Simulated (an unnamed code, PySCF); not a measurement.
# FMg: levels of theory


Program: the unnamed code. Level of theory: unrestricted Hartree-Fock, Gaussian basis def2-QZVPPD, and further levels as typed in the inputs. These are calculated values, not measurements.

1 further run of the same task is left out (it didn't finish).

**1. The system as given**

Bond lengths: Mg1–F2 1.750 Å.

Structure file:

```xyz
2

Mg    0.0000    0.0000    0.0000
F     0.0000    0.0000    1.7500
```

**2. Relaxing the atoms: FMg**

input.yaml reads:

```yaml
relax:
  f_tol: 0.001
  max_steps: 200
crystal:
  periodic: [false, false, false]
  atoms:
    - { symbol: Mg, position_ang: [0.0, 0.0, 0.0] }
    - { symbol: F, position_ang: [0.0, 0.0, 1.75] }
magnetization:
  spin_polarized: true
  initial_magnetization: 1
basis:
  gaussian: { orbitals: def2-QZVPPD.json }
hamiltonian:
  xc: hf
```

Launch:

```console
dft run input.yaml --threads 4 --pin off --max-ram 6144MiB --backend cpu --events-out ev --progress --plain --runs-dir out
```

Output (excerpt; [...] marks lines left out):

```text
Warning: RAYON_NUM_THREADS=4 ignored (pool sized by the plan → 4); use --threads N
[...]
Functional definition: HF
[...]
693 factors; their error is unknown
[...]
mean field -8140.50205686 eV, -299.1579327590 hartree, gradient 1.1e-5 eV, S^2 0.750363; 0 other end points of the search recorded, 0 dependent functions left out
[...]
reference -8140.50205686 eV, -299.1579327590 hartree; 11, 10 occupied and 118, 119 virtual orbitals, 693 factors
relax step   1: F+E_penalty+E_count = -8140.50205686 eV  Δ(F+E_penalty+E_count) = +0.000e0 eV  max|allowed force component| = 2.445e-1 eV/Å  Δτ_max = 0.0000 Å  (37 SCF iters, accepted)
[...]
relax step   3: F+E_penalty+E_count = -8140.50348502 eV  Δ(F+E_penalty+E_count) = -5.085e-4 eV  max|allowed force component| = 3.370e-3 eV/Å  Δτ_max = 0.0035 Å  (33 SCF iters, accepted)
[...]
relax step   4: F+E_penalty+E_count = -8140.50348528 eV  Δ(F+E_penalty+E_count) = -2.590e-7 eV  max|allowed force component| = 2.224e-4 eV/Å  Δτ_max = 0.0001 Å  (33 SCF iters, accepted)
693 factors; their error is unknown
mean field -8140.50348528 eV, -299.1579852527 hartree, gradient 1.2e-5 eV, S^2 0.750359; 1 other end points of the search recorded, 0 dependent functions left out
[...]
reference -8140.50348528 eV, -299.1579852527 hartree; 11, 10 occupied and 118, 119 virtual orbitals, 693 factors
Total energy: -8140.50348528 eV, -299.1579852527 hartree
Atom 0 at     0.000000    -0.000000     0.005777 Å, force    -0.000000    -0.000000     0.000222 eV/Å
Atom 1 at    -0.000000     0.000000     1.744223 Å, force     0.000000     0.000000    -0.000222 eV/Å
Dipole moment:    -0.000000     0.000000    -0.636245 e Å
```

Wall time 2.3 s (4 threads of Arm Neoverse V1, shared host); peak memory 0.2 GiB.

The steps of the relaxation:

| step | energy from step 1 (eV) | largest force component (eV/Å) |
| --- | --- | --- |
| 1 | 0.0000 | 0.2445 |
| 2 | -0.0009 | 0.1471 |
| 3 | -0.0014 | 0.0034 |
| 4 | -0.0014 | 0.0002 |

Step 1 is the start.

Before: Bond lengths: Mg1–F2 1.750 Å.

After: Bond lengths: Mg1–F2 1.738 Å.

**3. Relaxing the atoms: unrestricted LDA, Gaussian basis def2-QZVPPD**

Changes to input.yaml since step 2:

```diff
@@ -14,2 +14,2 @@
 hamiltonian:
-  xc: hf
+  xc: lda
```

Launch:

```console
dft run input.yaml --threads 4 --pin off --max-ram 6144MiB --backend cpu --events-out ev --progress --plain --runs-dir out
```

Output (excerpt; [...] marks lines left out):

```text
Warning: RAYON_NUM_THREADS=4 ignored (pool sized by the plan → 4); use --threads N
[...]
Functional definition: SPW92
[...]
583 factors; their error is unknown
[...]
mean field -8120.93602206 eV, -298.4388942424 hartree, gradient 6.1e-6 eV, S^2 0.750388; 0 other end points of the search recorded, 0 dependent functions left out
[...]
reference -8120.93606107 eV, -298.4388956761 hartree; 11, 10 occupied and 118, 119 virtual orbitals, 583 factors
relax step   1: F+E_penalty+E_count = -8120.93602206 eV  Δ(F+E_penalty+E_count) = +0.000e0 eV  max|allowed force component| = 2.850e-2 eV/Å  Δτ_max = 0.0000 Å  (27 SCF iters, accepted)
[...]
relax step   2: F+E_penalty+E_count = -8120.93603472 eV  Δ(F+E_penalty+E_count) = -1.267e-5 eV  max|allowed force component| = 1.786e-2 eV/Å  Δτ_max = 0.0003 Å  (18 SCF iters, accepted)
[...]
relax step   3: F+E_penalty+E_count = -8120.93604289 eV  Δ(F+E_penalty+E_count) = -8.165e-6 eV  max|allowed force component| = 5.275e-5 eV/Å  Δτ_max = 0.0005 Å  (19 SCF iters, accepted)
583 factors; their error is unknown
[...]
mean field -8120.93604289 eV, -298.4388950079 hartree, gradient 2.8e-5 eV, S^2 0.750388; 1 other end points of the search recorded, 0 dependent functions left out
[...]
reference -8120.93608189 eV, -298.4388964413 hartree; 11, 10 occupied and 118, 119 virtual orbitals, 583 factors
Total energy: -8120.93608189 eV, -298.4388964413 hartree
Atom 0 at    -0.000000    -0.000000     0.000732 Å, force     0.000000     0.000000    -0.000053 eV/Å
Atom 1 at     0.000000     0.000000     1.749268 Å, force    -0.000000    -0.000000     0.000053 eV/Å
Dipole moment:    -0.000000    -0.000000    -0.670316 e Å
```

Wall time 1.8 s (4 threads of Arm Neoverse V1, shared host); peak memory 0.18 GiB.

Step by step:

| step | energy from step 1 (eV) | largest force component (eV/Å) |
| --- | --- | --- |
| 1 | 0.0000 | 0.0285 |
| 2 | 0.0000 | 0.0179 |
| 3 | 0.0000 | 0.0001 |

Step 1 is the start.

Before: Bond lengths: Mg1–F2 1.750 Å.

After: Bond lengths: Mg1–F2 1.749 Å.

**4. Relaxing the atoms: unrestricted PBE, Gaussian basis def2-QZVPPD**

Changes to input.yaml since step 3:

```diff
@@ -14,2 +14,2 @@
 hamiltonian:
-  xc: lda
+  xc: pbe
```

Launch:

```console
dft run input.yaml --threads 4 --pin off --max-ram 6144MiB --backend cpu --events-out ev --progress --plain --runs-dir out
```

Output (excerpt; [...] marks lines left out):

```text
Warning: RAYON_NUM_THREADS=4 ignored (pool sized by the plan → 4); use --threads N
[...]
Functional definition: PBE
[...]
583 factors; their error is unknown
[...]
mean field -8158.00777242 eV, -299.8012559401 hartree, gradient 6.5e-5 eV, S^2 0.750320; 0 other end points of the search recorded, 0 dependent functions left out
[...]
reference -8158.00781819 eV, -299.8012576223 hartree; 11, 10 occupied and 118, 119 virtual orbitals, 583 factors
relax step   1: F+E_penalty+E_count = -8158.00777242 eV  Δ(F+E_penalty+E_count) = +0.000e0 eV  max|allowed force component| = 4.964e-1 eV/Å  Δτ_max = 0.0000 Å  (27 SCF iters, accepted)
[...]
relax step   3: F+E_penalty+E_count = -8158.01406053 eV  Δ(F+E_penalty+E_count) = -2.473e-3 eV  max|allowed force component| = 1.425e-2 eV/Å  Δτ_max = 0.0078 Å  (28 SCF iters, accepted)
[...]
relax step   4: F+E_penalty+E_count = -8158.01406620 eV  Δ(F+E_penalty+E_count) = -5.673e-6 eV  max|allowed force component| = 1.060e-4 eV/Å  Δτ_max = 0.0004 Å  (20 SCF iters, accepted)
583 factors; their error is unknown
mean field -8158.01406620 eV, -299.8014872325 hartree, gradient 2.8e-5 eV, S^2 0.750331; 1 other end points of the search recorded, 0 dependent functions left out
[...]
reference -8158.01411209 eV, -299.8014889186 hartree; 11, 10 occupied and 118, 119 virtual orbitals, 583 factors
Total energy: -8158.01411209 eV, -299.8014889186 hartree
Atom 0 at    -0.000000     0.000000    -0.012976 Å, force    -0.000000    -0.000000     0.000106 eV/Å
Atom 1 at     0.000000    -0.000000     1.762976 Å, force     0.000000     0.000000    -0.000106 eV/Å
Dipole moment:    -0.000000    -0.000000    -0.665685 e Å
```

It took 3.6 s on 4 threads of Arm Neoverse V1, shared host; peak memory 0.19 GiB.

The steps of the relaxation:

| step | energy from step 1 (eV) | largest force component (eV/Å) |
| --- | --- | --- |
| 1 | 0.0000 | 0.4964 |
| 2 | -0.0038 | 0.3063 |
| 3 | -0.0063 | 0.0143 |
| 4 | -0.0063 | 0.0001 |

Step 1 is the start.

Before: Bond lengths: Mg1–F2 1.750 Å.

After: Bond lengths: Mg1–F2 1.776 Å.

**5. Relaxing the atoms: unrestricted r2SCAN, Gaussian basis def2-QZVPPD**

Changes to input.yaml since step 4:

```diff
@@ -14,2 +14,2 @@
 hamiltonian:
-  xc: pbe
+  xc: r2scan
```

Launch:

```console
dft run input.yaml --threads 4 --pin off --max-ram 6144MiB --backend cpu --events-out ev --progress --plain --runs-dir out
```

Output (excerpt; [...] marks lines left out):

```text
Warning: RAYON_NUM_THREADS=4 ignored (pool sized by the plan → 4); use --threads N
[...]
Functional definition: r2SCAN
[...]
583 factors; their error is unknown
[...]
mean field -8162.10028344 eV, -299.9516529461 hartree, gradient 6.0e-5 eV, S^2 0.750621; 0 other end points of the search recorded, 0 dependent functions left out
[...]
reference -8162.10030727 eV, -299.9516538218 hartree; 11, 10 occupied and 118, 119 virtual orbitals, 583 factors
relax step   1: F+E_penalty+E_count = -8162.10028344 eV  Δ(F+E_penalty+E_count) = +0.000e0 eV  max|allowed force component| = 1.734e-1 eV/Å  Δτ_max = 0.0000 Å  (30 SCF iters, accepted)
[...]
relax step   3: F+E_penalty+E_count = -8162.10102808 eV  Δ(F+E_penalty+E_count) = -2.806e-4 eV  max|allowed force component| = 1.561e-3 eV/Å  Δτ_max = 0.0026 Å  (32 SCF iters, accepted)
[...]
relax step   4: F+E_penalty+E_count = -8162.10102815 eV  Δ(F+E_penalty+E_count) = -6.208e-8 eV  max|allowed force component| = 5.514e-6 eV/Å  Δτ_max = 0.0000 Å  (22 SCF iters, accepted)
583 factors; their error is unknown
mean field -8162.10102815 eV, -299.9516803136 hartree, gradient 8.9e-6 eV, S^2 0.750626; 1 other end points of the search recorded, 0 dependent functions left out
[...]
reference -8162.10105199 eV, -299.9516811898 hartree; 11, 10 occupied and 118, 119 virtual orbitals, 583 factors
Total energy: -8162.10105199 eV, -299.9516811898 hartree
Atom 0 at    -0.000000    -0.000000    -0.004327 Å, force    -0.000000     0.000000    -0.000006 eV/Å
Atom 1 at     0.000000     0.000000     1.754327 Å, force     0.000000    -0.000000     0.000006 eV/Å
Dipole moment:     0.000000     0.000000    -0.661027 e Å
```

Wall time 6.5 s (4 threads of Arm Neoverse V1, shared host); peak memory 0.22 GiB.

Step by step:

| step | energy from step 1 (eV) | largest force component (eV/Å) |
| --- | --- | --- |
| 1 | 0.0000 | 0.1734 |
| 2 | -0.0005 | 0.1058 |
| 3 | -0.0007 | 0.0016 |
| 4 | -0.0007 | 0.0000 |

Step 1 is the start.

Before: Bond lengths: Mg1–F2 1.750 Å.

After: Bond lengths: Mg1–F2 1.759 Å.

**6. Relaxing the atoms: unrestricted B3LYP, Gaussian basis def2-QZVPPD**

Changes to input.yaml since step 5:

```diff
@@ -14,2 +14,2 @@
 hamiltonian:
-  xc: r2scan
+  xc: { name: B3LYP }
```

Launch:

```console
dft run input.yaml --threads 4 --pin off --max-ram 6144MiB --backend cpu --events-out ev --progress --plain --runs-dir out
```

Output (excerpt; [...] marks lines left out):

```text
Warning: RAYON_NUM_THREADS=4 ignored (pool sized by the plan → 4); use --threads N
[...]
Functional definition: B3LYP
[...]
583 factors; their error is unknown
[...]
mean field -8164.54906708 eV, -300.0416440852 hartree, gradient 8.1e-6 eV, S^2 0.750268; 0 other end points of the search recorded, 0 dependent functions left out
[...]
reference -8164.54926444 eV, -300.0416513378 hartree; 11, 10 occupied and 118, 119 virtual orbitals, 583 factors
relax step   1: F+E_penalty+E_count = -8164.54906708 eV  Δ(F+E_penalty+E_count) = +0.000e0 eV  max|allowed force component| = 2.557e-1 eV/Å  Δτ_max = 0.0000 Å  (30 SCF iters, accepted)
[...]
relax step   3: F+E_penalty+E_count = -8164.55070541 eV  Δ(F+E_penalty+E_count) = -6.271e-4 eV  max|allowed force component| = 3.822e-3 eV/Å  Δτ_max = 0.0039 Å  (33 SCF iters, accepted)
[...]
relax step   4: F+E_penalty+E_count = -8164.55070579 eV  Δ(F+E_penalty+E_count) = -3.826e-7 eV  max|allowed force component| = 1.530e-4 eV/Å  Δτ_max = 0.0001 Å  (22 SCF iters, accepted)
583 factors; their error is unknown
mean field -8164.55070579 eV, -300.0417043065 hartree, gradient 2.5e-5 eV, S^2 0.750276; 1 other end points of the search recorded, 0 dependent functions left out
[...]
reference -8164.55090342 eV, -300.0417115692 hartree; 11, 10 occupied and 118, 119 virtual orbitals, 583 factors
Total energy: -8164.55090342 eV, -300.0417115692 hartree
Atom 0 at     0.000000     0.000000    -0.006487 Å, force    -0.000000     0.000000     0.000153 eV/Å
Atom 1 at    -0.000000    -0.000000     1.756487 Å, force     0.000000    -0.000000    -0.000153 eV/Å
Dipole moment:     0.000000    -0.000000    -0.693971 e Å
```

Run time: 4.6 s. Hardware: 4 threads of Arm Neoverse V1, shared host; peak memory 0.21 GiB.

Step by step:

| step | E - E(step 1) (eV) | largest force component (eV/Å) |
| --- | --- | --- |
| 1 | 0.0000 | 0.2557 |
| 2 | -0.0010 | 0.1569 |
| 3 | -0.0016 | 0.0038 |
| 4 | -0.0016 | 0.0002 |

Step 1 is the start.

Before: Bond lengths: Mg1–F2 1.750 Å.

After: Bond lengths: Mg1–F2 1.763 Å.

(Part 1 of 2 ends here.)
